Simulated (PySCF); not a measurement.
**BHF2 (SMILES FBF): levels of theory compared**

Wanted: a comparison of 4 runs (SCS-MP2/ANO-RCC-VDZ, CCSD(T)/4-31G, GCCSD(T)/4-31G) of BHF2. Input form: a Python script.

The calculation is run with PySCF 2.14.0.

8 further runs of the same task are left out: 3 that didn't finish, 5 set aside as unsound or not needed.

**1. Starting point**

BHF2 has 4 atoms, charge 0, and is taken as a singlet. As SMILES, `FBF`. The shape is that of a PBE0-D4/def2-TZVP optimisation.

Bond lengths: F1–B2 1.313 Å, B2–F3 1.313 Å, B2–H4 1.191 Å. Angles: F1–B2–F3 118.1°, F1–B2–H4 121.0°, F3–B2–H4 121.0°.

**2. A single-point energy at SCS-MP2/ANO-RCC-VDZ (sfX2C, density fitting with def2-universal-jkfit) (run 1)**

Input file mol.sdf:

```

     RDKit          3D

  4  3  0  0  0  0  0  0  0  0999 V2000
    1.1543    0.4569   -0.3619 F   0  0  0  0  0  0  0  0  0  0  0  0
   -0.0019   -0.0310    0.0252 B   0  0  0  0  0  0  0  0  0  0  0  0
   -1.0954    0.5287   -0.4389 F   0  0  0  0  0  0  0  0  0  0  0  0
   -0.0570   -0.9546    0.7756 H   0  0  0  0  0  0  0  0  0  0  0  0
  2  1  1  0
  3  2  1  0
  4  2  1  0
M  END
$$$$
```

Input file job.py:

```python
from pyscf import gto, scf, mp
from rdkit import Chem

rd = Chem.MolFromMolFile('mol.sdf', removeHs=False, sanitize=False)
xyz = rd.GetConformer().GetPositions()
geom = [(a.GetSymbol(), tuple(x)) for a, x in zip(rd.GetAtoms(), xyz)]
for s, x in geom:
    print('%-2s %12.6f %12.6f %12.6f' % (s, *x))

molecule = gto.M(
    atom=geom,
    verbose=4,
    max_memory=1860,
    basis='ano-rcc-vdz',
)

calc0 = scf.RHF(molecule)
calc0 = calc0.x2c()
calc0 = calc0.density_fit(auxbasis='def2-universal-jkfit')
calc0.kernel()

pt = mp.MP2(calc0, frozen=3).run()
e_tot = calc0.e_tot + 1.2 * pt.e_corr_os + pt.e_corr_ss / 3
print('E = %.10f Eh' % e_tot)
calc0.analyze()
```

Run with:

```sh
$ OMP_NUM_THREADS=1 python job.py
```

Standard output:

```text
F      1.154300     0.456900    -0.361900
B     -0.001900    -0.031000     0.025200
F     -1.095400     0.528700    -0.438900
H     -0.057000    -0.954600     0.775600

PySCF version 2.14.0

[... 59 lines left out ...]
converged SCF energy = -224.451462161833
[... 14 lines left out ...]
Two-electron Coulomb Energy =          173.144411546200416
[... 6 lines left out ...]
MO #4   energy= -1.6859248289684   occ= 2
[... 4 lines left out ...]
MO #9   energy= -0.736246144395599 occ= 2
[... 4 lines left out ...]
MO #14  energy= 0.130465873959792  occ= 0
[... 4 lines left out ...]
MO #19  energy= 0.684692518759127  occ= 0
[... 4 lines left out ...]
MO #24  energy= 0.823012705819605  occ= 0
[... 4 lines left out ...]
MO #29  energy= 2.46112590435701   occ= 0
[... 36 lines left out ...]
Dipole moment(X, Y, Z, Debye): -0.08375, -1.39146,  1.13063
```

Run time: 1.3 s. Hardware: 1 thread of Intel Xeon Platinum 8259CL at 2.50GHz (Skylake/Cascade Lake), shared host; peak memory 0.16 GiB.

**3. A single-point energy at CCSD(T)/4-31G (run 2)**

Input file input.py:

```python
from pyscf import gto, cc

system = gto.M(
    atom='''
F
B 1 1.313275
F 2 1.313162 1 118.0734
H 2 1.191291 3 120.9677 1 -179.99789
''',
    max_memory=1860,
    basis='4-31g',
    spin=0,
    verbose=4,
)

calc0 = system.RHF()
calc0.kernel()

mycc = cc.CCSD(calc0, frozen=3)
mycc.kernel()
e_t = mycc.ccsd_t()
energy = mycc.e_tot + e_t
print('Final energy', energy)
```

Run with:

```sh
$ OMP_NUM_THREADS=1 python input.py
```

Standard output:

```text
PySCF version 2.14.0

[... 54 lines left out ...]
converged SCF energy = -223.976991307625
[... 12 lines left out ...]
Init t2, MP2 energy = -224.276491690306  E_corr(MP2) -0.29950038268087
[... 10 lines left out ...]
CCSD converged
[... 2 lines left out ...]
Final energy -224.28589673126297
```

Wall time 1.2 s (1 thread of Intel Xeon Platinum 8259CL at 2.50GHz (Skylake/Cascade Lake), shared host); peak memory 0.12 GiB.

Run 3 isn't shown in full; the table further down has it.

**4. The energy at GCCSD(T)/4-31G (X2C-SO, Cartesian functions) (run 4)**

Input file job.py:

```python
# FBF
from pyscf import gto, scf, cc

mol = gto.M(
    atom='''
F
B 1 1.313275
F 2 1.313162 1 118.0734
H 2 1.191291 3 120.9677 1 -179.99789
''',
    basis='4-31g',
    cart=True,
    verbose=4,
    max_memory=1860,
)

mf = scf.GHF(mol).x2c1e()
mf.kernel()

mycc = cc.CCSD(mf, frozen=6)
mycc.kernel()
e_t = mycc.ccsd_t()
energy = mycc.e_tot + e_t
print('E(%s) = %.9f' % ('CCSD(T)', energy))
```

Run with:

```sh
$ OMP_NUM_THREADS=1 python job.py
```

Standard output:

```text
PySCF version 2.14.0

[... 61 lines left out ...]
converged SCF energy = -224.143860944835  <S^2> = 3.711749e-05  2S+1 = 1.0000742
[... 12 lines left out ...]
Init t2, MP2 energy = -0.299541290998131
[... 12 lines left out ...]
GCCSD converged
[... 1 line left out ...]
job.py:24: ComplexWarning: Casting complex values to real discards the imaginary part
[... 1 line left out ...]
<dir> ComplexWarning: Casting complex values to real discards the imaginary part
<dir> ComplexWarning: Casting complex values to real discards the imaginary part
```

Wall time 29 s (1 thread of Intel Xeon Platinum 8259CL at 2.50GHz (Skylake/Cascade Lake), shared host); peak memory 0.53 GiB.

**5. Overview of the runs**

| run | level | integral approximation | frozen core orbitals | energy (Eh) | dipole moment (D) of the reference | HOMO energy (eV) | LUMO energy (eV) | wall time |
| --- | --- | --- | --- | --- | --- | --- | --- | --- |
| 1 | SCS-MP2/ANO-RCC-VDZ (sfX2C, density fitting with def2-universal-jkfit) | def2-universal-jkfit | 3 | -224.723340 | 1.79 | -15.71 | 2.97 | 1.3 s |
| 2 | CCSD(T)/4-31G | none | 3 | -224.285897 | 1.43 | -15.30 | 3.90 | 1.2 s |
| 3 | GCCSD(T)/4-31G (X2C-SO) | none | 6 | -224.452823 | 1.43 | -15.30 | 3.90 | 32 s |
| 4 | GCCSD(T)/4-31G (X2C-SO, Cartesian functions) | none | 6 | -224.452823 | 1.43 | -15.30 | 3.90 | 29 s |

**6. What came out**

```
                                     quantity          value
                          run 4: total energy  -224.45282 Eh
  run 4: dipole moment (Hartree–Fock density)         1.43 D
   run 4: HOMO energy (Hartree–Fock orbitals)      -15.30 eV
   run 4: LUMO energy (Hartree–Fock orbitals)        3.90 eV
 run 4: HOMO–LUMO gap (Hartree–Fock orbitals)       19.20 eV
run 4: correlation energy (6 orbitals frozen)     -309.0 mEh
                        run 4: (T) correction      -5.06 mEh
                         run 4: T1 diagnostic          0.015
```

All runs together took 63 s, the longest 32 s.
